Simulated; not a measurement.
in.yaml

```yaml
crystal:
  periodic: [false, false, false]
  atoms:
    - {symbol: Si, position_ang: [0.000000, 0.000000, 2.310310]}
    - {symbol: Mg, position_ang: [0.000000, 0.000000, -0.300285]}
    - {symbol: H, position_ang: [0.000000, 0.000000, -2.010025]}
basis:
  gaussian: {orbitals: 6-31G}
magnetization: {spin_polarized: false, initial_magnetization: 1}
hamiltonian: {xc: {name: B3LYP}}
correlation: {method: ccsdt_q, electrons: outside_noble_gas}
scf: {lower_state_search: off}
```

```sh
$ dft run in.yaml --threads 1 --pin off --events-out ev --progress --plain --max-ram 2393MiB
```

(1) Roughly how long does this take on 1 thread of INTEL XEON PLATINUM 8581C, shared host, and how much host memory?

```
these checks for a lower state are left out or cut short: stability, starts, cluster_reference, orbital_swaps, neighbouring_geometries, increment
545 factors; integrals over basis functions are off by at most 6.7e-8 eV
mean field evaluation 1: about -13334.4356 eV, gradient 1.0e1 eV
mean field evaluation 2: about -13334.4702 eV, gradient 1.0e1 eV
mean field evaluation 4: about -13335.0315 eV, gradient 7.2e-1 eV
mean field evaluation 8: about -13335.0378 eV, gradient 2.3e-2 eV
mean field evaluation 16: about -13335.0378 eV, gradient 7.6e-6 eV
mean field -13335.03784132 eV, -490.0536018552 hartree, gradient 7.6e-6 eV, S^2 0.750000; 0 other end points of the search recorded, 0 dependent functions left out
10 core orbitals not correlated: weight in the atoms' cores, before any rotation towards them, 1.000 or more for the frozen orbitals, at most 0.000 for the correlated occupied ones
reference -13305.63763984 eV, -488.9731643789 hartree; 4, 3 occupied and 14, 15 virtual orbitals, 545 factors
second order -1.28104816 eV of doubles, -0.10743975 eV of singles
cycle   1  -1.70348348 eV  change   -3.2e-1 eV  update   6.6e-2
cycle   2  -1.89755634 eV  change   -1.9e-1 eV  update   3.1e-2
cycle   3  -1.93419182 eV  change   -3.7e-2 eV  update   1.5e-2
cycle   4  -1.94420150 eV  change   -1.0e-2 eV  update   8.3e-3
cycle   5  -1.94617943 eV  change   -2.0e-3 eV  update   4.3e-3
cycle   6  -1.94632956 eV  change   -1.5e-4 eV  update   2.6e-3
cycle   7  -1.94674921 eV  change   -4.2e-4 eV  update   1.4e-3
cycle   8  -1.94709996 eV  change   -3.5e-4 eV  update   7.7e-4
cycle   9  -1.94714456 eV  change   -4.5e-5 eV  update   4.0e-4
cycle  10  -1.94697041 eV  change    1.7e-4 eV  update   1.6e-4
cycle  11  -1.94696653 eV  change    3.9e-6 eV  update   8.5e-5
cycle  12  -1.94697096 eV  change   -4.4e-6 eV  update   4.9e-5
cycle  13  -1.94700033 eV  change   -2.9e-5 eV  update   2.5e-5
cycle  14  -1.94700872 eV  change   -8.4e-6 eV  update   1.3e-5
cycle  15  -1.94699989 eV  change    8.8e-6 eV  update   7.3e-6
cycle  16  -1.94699528 eV  change    4.6e-6 eV  update   3.8e-6
cycle  17  -1.94699422 eV  change    1.1e-6 eV  update   2.1e-6
cycle  18  -1.94699484 eV  change   -6.2e-7 eV  update   1.2e-6
cycle  19  -1.94699572 eV  change   -8.8e-7 eV  update   6.5e-7
cycle  20  -1.94699614 eV  change   -4.2e-7 eV  update   3.6e-7
perturbative correction -0.00229395 eV, -0.0000843013 hartree
Total energy: -13307.58692993 eV, -489.0447994686 hartree
Checks for a lower state left out: stability, starts, cluster_reference, orbital_swaps, neighbouring_geometries, increment
```

Answers

(1) 2.1 s wall and 0.12 GiB.

Hardware used: one thread of Intel Xeon Platinum 8581C. The machine was shared with other jobs. The program was a development build.
